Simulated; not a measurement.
Two isomers of C2H4FNO: A = `N=C(F)CO`, B = `O=CNCF`.

Computed with an electronic-structure code on PBE0-D4/def2-TZVP structures; ΔE is electronic, products minus reactants. CBS: MP2 limit from def2 TZ/QZ plus the TZ coupled-cluster correction, frozen cores. Functionals use def2-TZVPP. B3LYP here is the variant with VWN-RPA as its local correlation; programs differ in this. Each species was taken in one conformer, which may not be the lowest.

A:

Z-matrix (Å, degrees):
```
C
O 1 1.400
C 1 1.503 2 112.6
H 1 1.094 2 107.6 3 119.1
H 1 1.097 2 113.0 3 -123.3
H 2 0.961 1 108.9 3 80.1
F 3 1.337 1 110.3 2 -175.3
N 3 1.243 1 130.3 2 5.0
H 8 1.018 3 109.0 1 1.3
```

B:

```xyz
9

O    -0.7992   -0.3224    1.8006
C    -0.8850    0.4894    0.9170
N    -0.1207    0.4990   -0.2144
C     0.7878   -0.5387   -0.5255
F     0.2059   -1.4829   -1.3526
H    -1.5915    1.3391    0.9472
H    -0.3299    1.1887   -0.9166
H     1.0788   -1.0325    0.4009
H     1.6538   -0.1397   -1.0566
```

(1) Which is lower in electronic energy at CCSD(T)/CBS, and by how much? (Best estimate.)

(2) Give E(B) − E(A) in kJ/mol with PBE0-D4, BLYP-D4, LDA (SPW92), B3LYP, CCSD/def2-TZVPP, B3LYP-D4, PBE-D4. (Estimate.)

(3) Does the order hold for the free energy at 298.15 K (harmonic terms from PBE0-D4)? (Estimate.)

Largest T1 diagnostic: 0.014.

Answers

(1) The program gave: B, by 50.8 kJ/mol.

(2) The program gave: PBE0-D4 -59.0, BLYP-D4 -64.0, LDA (SPW92) -58.9, B3LYP -62.5, CCSD/def2-TZVPP -51.5, B3LYP-D4 -62.1, PBE-D4 -61.1. None reverses the order clearly.

(3) The program gave: Yes: G(B) − G(A) = -49.1 kJ/mol, for one conformer each.

From BLYP to BHLYP (50 % exact exchange), in def2-TZVPP and without D4, E(B) − E(A) moves by +3.3 kJ/mol. Leaving LDA and LC-ωPBE aside and taking each functional with its dispersion term where it has one, the values, not all of them listed here, spread over 10.8 kJ/mol, from BLYP-D4 to ωB97M-V.

Wall times of runs on species here (9 atoms): BLYP-D4/def2-TZVPP single point (2 runs), 1.9 to 2.6 s each; PBE-D4/def2-TZVPP single point (2 runs), 2.4 to 3 s each; B3LYP-D4/def2-TZVPP single point (2 runs), 3.5 to 4.1 s each; B97M-V/def2-TZVPP single point (2 runs), 8 to 9.5 s each; PBE0-D4/def2-TZVP relaxation (2 runs), 36 to 81 s each; PBE0-D4/def2-TZVP vibrational analysis (2 runs), 2 to 2.3 min each. They ran on 2 threads of AMD EPYC 7B13 or Arm Neoverse V1. The hosts were shared, and the program was a development build.
